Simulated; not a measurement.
## Nudged elastic band run: C$_{2}$H$_{4}$O$_{3}$S

The input (input.yaml):

```yaml
crystal:
  periodic: [false, false, false]
  atoms:
    - { symbol: O, position_ang: [0.082856, -1.164339, 2.468903] }
    - { symbol: C, position_ang: [0.06821, -0.673011, 1.363834] }
    - { symbol: O, position_ang: [1.10981, 0.072489, 0.858784] }
    - { symbol: S, position_ang: [-1.293643, -0.803869, 0.232131] }
    - { symbol: C, position_ang: [-0.605009, 0.086566, -1.276199] }
    - { symbol: O, position_ang: [-0.346396, 1.429974, -1.104647] }
    - { symbol: H, position_ang: [1.79216, 0.072451, 1.565919] }
    - { symbol: H, position_ang: [-1.417067, -0.035517, -2.021154] }
    - { symbol: H, position_ang: [0.276993, -0.512944, -1.594436] }
    - { symbol: H, position_ang: [0.415286, 1.477, -0.490036] }
basis:
  gaussian: { orbitals: def2-SVP }
hamiltonian:
  xc: pbe
  dispersion: d4
neb:
  order_check: false
  images: 7
  f_tol: 0.05
  max_iterations: 60
  max_displacement: 0.5
  optimiser: lbfgs
  final_atoms:
    - { symbol: O, position_ang: [1.25427923, 0.38713429, 0.63044847] }
    - { symbol: C, position_ang: [0.41491407, -0.38827042, 1.07474692] }
    - { symbol: O, position_ang: [0.51991343, -0.99020445, 2.27539194] }
    - { symbol: S, position_ang: [-1.0907845, -0.85458742, 0.26445536] }
    - { symbol: C, position_ang: [-0.71434023, 0.08112238, -1.33828583] }
    - { symbol: O, position_ang: [-0.51322033, 1.42931568, -1.17827486] }
    - { symbol: H, position_ang: [1.35166016, -0.64839549, 2.67219731] }
    - { symbol: H, position_ang: [-1.6173333, -0.09864269, -1.95524985] }
    - { symbol: H, position_ang: [0.15198608, -0.46430916, -1.7772223] }
    - { symbol: H, position_ang: [0.32612538, 1.49563728, -0.66510815] }
  initial_path:
    images:
      - { positions_ang: [[0.082856, -1.164339, 2.468903], [0.06821, -0.673011, 1.363834], [1.10981, 0.072489, 0.858784], [-1.293643, -0.803869, 0.232131], [-0.605009, 0.086566, -1.276199], [-0.346396, 1.429974, -1.104647], [1.79216, 0.072451, 1.565919], [-1.417067, -0.035517, -2.021154], [0.276993, -0.512944, -1.594436], [0.415286, 1.477, -0.490036]] }
      - { positions_ang: [[0.33915013, -1.21031141, 2.05544459], [0.11552803, -0.62438131, 1.31438909], [0.96599034, 0.13368968, 1.19482891], [-1.27365232, -0.64782918, 0.27911419], [-0.64853353, 0.06023805, -1.28077017], [-0.29335425, 1.38377273, -1.21111647], [1.70818877, 0.04614131, 1.80412292], [-1.46891034, -0.03930115, -1.9983782], [0.18400948, -0.58602811, -1.57899584], [0.45478371, 1.43280941, -0.57554004]] }
      - { positions_ang: [[0.59544425, -1.25628383, 1.64198618], [0.16284607, -0.57575163, 1.26494418], [0.82217067, 0.19489035, 1.53087383], [-1.25366164, -0.49178935, 0.32609738], [-0.69205806, 0.0339101, -1.28534134], [-0.2403125, 1.33757145, -1.31758593], [1.62421753, 0.01983161, 2.04232685], [-1.52075369, -0.04308531, -1.9756024], [0.09102595, -0.65911221, -1.56355568], [0.49428141, 1.38861881, -0.66104407]] }
      - { positions_ang: [[0.85173838, -1.30225624, 1.22852778], [0.2101641, -0.52712194, 1.21549928], [0.67835101, 0.25609103, 1.86691874], [-1.23367096, -0.33574953, 0.37308057], [-0.73558259, 0.00758215, -1.28991251], [-0.18727075, 1.29137018, -1.4240554], [1.5402463, -0.00647808, 2.28053077], [-1.57259703, -0.04686946, -1.9528266], [-0.00195757, -0.73219632, -1.54811552], [0.53377912, 1.34442822, -0.74654811]] }
      - { positions_ang: [[1.10803251, -1.34822866, 0.81506937], [0.25748213, -0.47849226, 1.16605437], [0.53453134, 0.3172917, 2.20296366], [-1.21368028, -0.1797097, 0.42006377], [-0.77910712, -0.0187458, -1.29448369], [-0.134229, 1.24516891, -1.53052487], [1.45627507, -0.03278778, 2.5187347], [-1.62444037, -0.05065362, -1.9300508], [-0.0949411, -0.80528043, -1.53267536], [0.57327682, 1.30023762, -0.83205215]] }
      - { positions_ang: [[1.14459419, -0.91438792, 0.76891415], [0.29684012, -0.4559368, 1.14322751], [0.53087687, -0.00958234, 2.22107073], [-1.18295633, -0.34842913, 0.38116166], [-0.7629154, 0.00622124, -1.30543422], [-0.22897683, 1.2912056, -1.44246237], [1.43012134, -0.18668971, 2.55710035], [-1.62266361, -0.06265088, -1.93635056], [-0.0332093, -0.72003761, -1.5938121], [0.51148896, 1.34908754, -0.79031615]] }
      - { positions_ang: [[1.18115587, -0.48054718, 0.72275892], [0.3361981, -0.43338134, 1.12040065], [0.52722239, -0.33645638, 2.2391778], [-1.15223239, -0.51714856, 0.34225956], [-0.74672367, 0.03118829, -1.31638476], [-0.32372467, 1.3372423, -1.35439987], [1.40396761, -0.34059163, 2.595466], [-1.62088684, -0.07464815, -1.94265032], [0.02852249, -0.6347948, -1.65494883], [0.4497011, 1.39793745, -0.74858015]] }
      - { positions_ang: [[1.21771755, -0.04670644, 0.6766037], [0.37555609, -0.41082588, 1.09757378], [0.52356791, -0.66333041, 2.25728487], [-1.12150845, -0.68586799, 0.30335746], [-0.73053195, 0.05615533, -1.3273353], [-0.4184725, 1.38327899, -1.26633737], [1.37781388, -0.49449356, 2.63383166], [-1.61911007, -0.08664542, -1.94895009], [0.09025429, -0.54955198, -1.71608557], [0.38791324, 1.44678737, -0.70684415]] }
      - { positions_ang: [[1.25427923, 0.38713429, 0.63044847], [0.41491407, -0.38827042, 1.07474692], [0.51991343, -0.99020445, 2.27539194], [-1.0907845, -0.85458742, 0.26445536], [-0.71434023, 0.08112238, -1.33828583], [-0.51322033, 1.42931568, -1.17827486], [1.35166016, -0.64839549, 2.67219731], [-1.6173333, -0.09864269, -1.95524985], [0.15198608, -0.46430916, -1.7772223], [0.32612538, 1.49563728, -0.66510815]] }
```

Run as:

```bash
$ dft run input.yaml --threads 2 --pin off --max-ram 3072MiB --backend cpu --events-out ev --progress --plain --runs-dir out
```

Output, in part (warnings, iteration lines, the closing report on the highest movable image, with atoms numbered from 0):

```
NEB end point (image 0): max|allowed force component| = 8.810e-3 eV/Å (the criterion of neb.relax_end_points is 1.000e-2)
NEB end point (image 8): max|allowed force component| = 3.884e-3 eV/Å (the criterion of neb.relax_end_points is 1.000e-2)
NEB iter   1: max|band force component| = 9.273e1 eV/Å  barrier→ = 20.8349 eV  barrier← = 20.9923 eV  Δτ_max = 0.5000 Å  (263 SCF iters)
NEB iter   2: max|band force component| = 1.914e1 eV/Å  barrier→ = 6.8167 eV  barrier← = 6.9742 eV  Δτ_max = 0.0845 Å  (259 SCF iters)
NEB iter   3: max|band force component| = 1.247e1 eV/Å  barrier→ = 4.5183 eV  barrier← = 4.6758 eV  Δτ_max = 0.1963 Å  (224 SCF iters)
NEB iter   4: max|band force component| = 5.343e0 eV/Å  barrier→ = 1.6346 eV  barrier← = 1.7920 eV  Δτ_max = 0.1384 Å  (246 SCF iters)
NEB iter   5: max|band force component| = 3.046e0 eV/Å  barrier→ = 0.7375 eV  barrier← = 0.8950 eV  Δτ_max = 0.0336 Å  (220 SCF iters)
NEB iter   6: max|band force component| = 1.344e0 eV/Å  barrier→ = 0.6278 eV  barrier← = 0.7853 eV  Δτ_max = 0.0193 Å  (214 SCF iters)
NEB iter   7: max|band force component| = 1.045e0 eV/Å  barrier→ = 0.5993 eV  barrier← = 0.7568 eV  Δτ_max = 0.0361 Å  (216 SCF iters)
NEB iter   8: max|band force component| = 1.168e0 eV/Å  barrier→ = 0.5535 eV  barrier← = 0.7109 eV  Δτ_max = 0.0216 Å  (210 SCF iters)
NEB iter   9: max|band force component| = 1.349e0 eV/Å  barrier→ = 0.5393 eV  barrier← = 0.6967 eV  Δτ_max = 0.0259 Å  (213 SCF iters)
NEB iter  10: max|band force component| = 1.506e0 eV/Å  barrier→ = 0.5291 eV  barrier← = 0.6866 eV  Δτ_max = 0.0286 Å  (214 SCF iters)
NEB iter  11: max|band force component| = 1.801e0 eV/Å  barrier→ = 0.5221 eV  barrier← = 0.6796 eV  Δτ_max = 0.0358 Å  (215 SCF iters)
NEB iter  12: max|band force component| = 2.073e0 eV/Å  barrier→ = 0.5164 eV  barrier← = 0.6739 eV  Δτ_max = 0.0400 Å  (214 SCF iters)
NEB iter  13: max|band force component| = 2.469e0 eV/Å  barrier→ = 0.5167 eV  barrier← = 0.6742 eV  Δτ_max = 0.0496 Å  (215 SCF iters)
NEB iter  14: max|band force component| = 2.808e0 eV/Å  barrier→ = 0.5158 eV  barrier← = 0.6733 eV  Δτ_max = 0.0237 Å  (215 SCF iters)
NEB iter  15: max|band force component| = 5.349e-1 eV/Å  barrier→ = 0.4903 eV  barrier← = 0.6477 eV  Δτ_max = 0.0038 Å  (194 SCF iters)
NEB iter  16: max|band force component| = 5.187e-1 eV/Å  barrier→ = 0.4873 eV  barrier← = 0.6448 eV  Δτ_max = 0.1160 Å  (175 SCF iters)
NEB iter  17: max|band force component| = 1.362e0 eV/Å  barrier→ = 0.4485 eV  barrier← = 0.6059 eV  Δτ_max = 0.0261 Å  (209 SCF iters)
NEB iter  18: max|band force component| = 1.611e0 eV/Å  barrier→ = 0.4542 eV  barrier← = 0.6116 eV  Δτ_max = 0.0134 Å  (215 SCF iters)
NEB iter  19: max|band force component| = 2.669e-1 eV/Å  barrier→ = 0.4381 eV  barrier← = 0.5956 eV  CI = image 3  Δτ_max = 0.0051 Å  (201 SCF iters)
NEB iter  20: max|band force component| = 2.929e-1 eV/Å  barrier→ = 0.4379 eV  barrier← = 0.5953 eV  CI = image 3  Δτ_max = 0.0056 Å  (186 SCF iters)
NEB iter  21: max|band force component| = 3.694e-1 eV/Å  barrier→ = 0.4377 eV  barrier← = 0.5952 eV  CI = image 3  Δτ_max = 0.0074 Å  (193 SCF iters)
NEB iter  22: max|band force component| = 4.462e-1 eV/Å  barrier→ = 0.4377 eV  barrier← = 0.5952 eV  CI = image 3  Δτ_max = 0.0089 Å  (191 SCF iters)
NEB iter  23: max|band force component| = 5.771e-1 eV/Å  barrier→ = 0.4380 eV  barrier← = 0.5955 eV  CI = image 3  Δτ_max = 0.0115 Å  (192 SCF iters)
NEB iter  24: max|band force component| = 7.193e-1 eV/Å  barrier→ = 0.4385 eV  barrier← = 0.5960 eV  CI = image 3  Δτ_max = 0.0144 Å  (190 SCF iters)
NEB iter  25: max|band force component| = 9.035e-1 eV/Å  barrier→ = 0.4398 eV  barrier← = 0.5972 eV  CI = image 3  Δτ_max = 0.0073 Å  (187 SCF iters)
NEB iter  26: max|band force component| = 2.041e-1 eV/Å  barrier→ = 0.4364 eV  barrier← = 0.5938 eV  CI = image 3  Δτ_max = 0.0017 Å  (170 SCF iters)
NEB iter  27: max|band force component| = 2.021e-1 eV/Å  barrier→ = 0.4362 eV  barrier← = 0.5937 eV  CI = image 3  Δτ_max = 0.0164 Å  (152 SCF iters)
NEB iter  28: max|band force component| = 5.248e-1 eV/Å  barrier→ = 0.4361 eV  barrier← = 0.5936 eV  CI = image 3  Δτ_max = 0.0104 Å  (215 SCF iters)
NEB iter  29: max|band force component| = 6.580e-1 eV/Å  barrier→ = 0.4365 eV  barrier← = 0.5940 eV  CI = image 3  Δτ_max = 0.0133 Å  (185 SCF iters)
NEB iter  30: max|band force component| = 8.398e-1 eV/Å  barrier→ = 0.4372 eV  barrier← = 0.5947 eV  CI = image 3  Δτ_max = 0.0069 Å  (185 SCF iters)
NEB iter  31: max|band force component| = 1.704e-1 eV/Å  barrier→ = 0.4351 eV  barrier← = 0.5925 eV  CI = image 3  Δτ_max = 0.0012 Å  (169 SCF iters)
NEB iter  32: max|band force component| = 1.682e-1 eV/Å  barrier→ = 0.4350 eV  barrier← = 0.5925 eV  CI = image 3  Δτ_max = 0.0672 Å  (143 SCF iters)
NEB iter  33: max|band force component| = 5.757e-1 eV/Å  barrier→ = 0.4341 eV  barrier← = 0.5916 eV  CI = image 3  Δτ_max = 0.0116 Å  (208 SCF iters)
NEB iter  34: max|band force component| = 7.541e-1 eV/Å  barrier→ = 0.4346 eV  barrier← = 0.5921 eV  CI = image 3  Δτ_max = 0.0064 Å  (183 SCF iters)
NEB iter  35: max|band force component| = 5.231e-2 eV/Å  barrier→ = 0.4332 eV  barrier← = 0.5906 eV  CI = image 3  Δτ_max = 0.0004 Å  (171 SCF iters)
NEB iter  36: max|band force component| = 5.235e-2 eV/Å  barrier→ = 0.4331 eV  barrier← = 0.5906 eV  CI = image 3  Δτ_max = 0.0009 Å  (136 SCF iters)
NEB iter  37: max|band force component| = 5.190e-2 eV/Å  barrier→ = 0.4331 eV  barrier← = 0.5906 eV  CI = image 3  Δτ_max = 0.0633 Å  (142 SCF iters)
NEB iter  38: max|band force component| = 8.788e-1 eV/Å  barrier→ = 0.4354 eV  barrier← = 0.5928 eV  CI = image 3  Δτ_max = 0.0174 Å  (208 SCF iters)
NEB iter  39: max|band force component| = 1.094e0 eV/Å  barrier→ = 0.4373 eV  barrier← = 0.5947 eV  CI = image 3  Δτ_max = 0.0094 Å  (204 SCF iters)
NEB iter  40: max|band force component| = 1.675e-1 eV/Å  barrier→ = 0.4324 eV  barrier← = 0.5899 eV  CI = image 3  Δτ_max = 0.0012 Å  (186 SCF iters)
NEB iter  41: max|band force component| = 9.165e-2 eV/Å  barrier→ = 0.4323 eV  barrier← = 0.5898 eV  CI = image 3  Δτ_max = 0.0052 Å  (149 SCF iters)
NEB iter  42: max|band force component| = 1.819e-1 eV/Å  barrier→ = 0.4320 eV  barrier← = 0.5895 eV  CI = image 3  Δτ_max = 0.0031 Å  (186 SCF iters)
NEB iter  43: max|band force component| = 1.993e-1 eV/Å  barrier→ = 0.4320 eV  barrier← = 0.5895 eV  CI = image 3  Δτ_max = 0.0040 Å  (176 SCF iters)
NEB iter  44: max|band force component| = 2.463e-1 eV/Å  barrier→ = 0.4320 eV  barrier← = 0.5895 eV  CI = image 3  Δτ_max = 0.0047 Å  (172 SCF iters)
NEB iter  45: max|band force component| = 3.101e-1 eV/Å  barrier→ = 0.4321 eV  barrier← = 0.5896 eV  CI = image 3  Δτ_max = 0.0063 Å  (172 SCF iters)
NEB iter  46: max|band force component| = 3.804e-1 eV/Å  barrier→ = 0.4323 eV  barrier← = 0.5897 eV  CI = image 3  Δτ_max = 0.0032 Å  (171 SCF iters)
NEB iter  47: max|band force component| = 5.260e-2 eV/Å  barrier→ = 0.4318 eV  barrier← = 0.5893 eV  CI = image 3  Δτ_max = 0.0004 Å  (164 SCF iters)
NEB iter  48: max|band force component| = 4.593e-2 eV/Å  barrier→ = 0.4318 eV  barrier← = 0.5892 eV  CI = image 3  Δτ_max = 0.0000 Å  (355 SCF iters)
Total energy: -19092.49198466 eV, -701.6361390804 hartree
Atom 0 at     0.808575    -1.726585     1.198706 Å, force     0.010159    -0.002153    -0.000606 eV/Å
Atom 1 at     0.218126    -0.672493     1.206678 Å, force    -0.000405    -0.004427    -0.005271 eV/Å
Atom 2 at     0.696011     0.459298     1.786892 Å, force    -0.005966    -0.002881    -0.009003 eV/Å
Atom 3 at    -1.397605    -0.349767     0.423116 Å, force    -0.000977     0.000017    -0.000860 eV/Å
Atom 4 at    -0.677547     0.053202    -1.258705 Å, force     0.001011     0.004362     0.000915 eV/Å
Atom 5 at    -0.185228     1.341935    -1.386280 Å, force     0.013333    -0.002216    -0.018902 eV/Å
Atom 6 at     1.550786     0.203125     2.206461 Å, force    -0.007883    -0.006198    -0.008422 eV/Å
Atom 7 at    -1.537513    -0.059462    -1.948592 Å, force    -0.005488     0.003468     0.008385 eV/Å
Atom 8 at     0.062218    -0.751459    -1.478236 Å, force     0.004068     0.001428     0.030269 eV/Å
Atom 9 at     0.545376     1.451007    -0.746941 Å, force    -0.007850     0.008600     0.003493 eV/Å
Dipole moment:     0.380666     0.157012     0.054443 e Å
```

The forces met the threshold. Another band between the same ends (7 images) ends at a top of the same energy, where a vibrational analysis finds 1 clearly imaginary mode.

Final band (atoms are numbered from 1 in the order of the input):

```json
{"image": "0", "path coordinate (Å)": "0.00", "energy (kcal/mol)": "0.0", "dihedral O3–C2–S4–C5 (°)": "4"}
{"image": "1", "path coordinate (Å)": "0.78", "energy (kcal/mol)": "2.3", "dihedral O3–C2–S4–C5 (°)": "34"}
{"image": "2", "path coordinate (Å)": "1.54", "energy (kcal/mol)": "7.2", "dihedral O3–C2–S4–C5 (°)": "64"}
{"image": "3", "path coordinate (Å)": "2.29", "energy (kcal/mol)": "10.0", "dihedral O3–C2–S4–C5 (°)": "92"}
{"image": "4", "path coordinate (Å)": "2.86", "energy (kcal/mol)": "8.4", "dihedral O3–C2–S4–C5 (°)": "113"}
{"image": "5", "path coordinate (Å)": "3.43", "energy (kcal/mol)": "5.0", "dihedral O3–C2–S4–C5 (°)": "134"}
{"image": "6", "path coordinate (Å)": "4.01", "energy (kcal/mol)": "1.5", "dihedral O3–C2–S4–C5 (°)": "151"}
{"image": "7", "path coordinate (Å)": "4.60", "energy (kcal/mol)": "-1.8", "dihedral O3–C2–S4–C5 (°)": "167"}
{"image": "8", "path coordinate (Å)": "5.19", "energy (kcal/mol)": "-3.6", "dihedral O3–C2–S4–C5 (°)": "-176"}
```

Time of the run: 10 min on 2 threads of Arm Neoverse V1, on a shared host, peak memory 0.15 GiB.
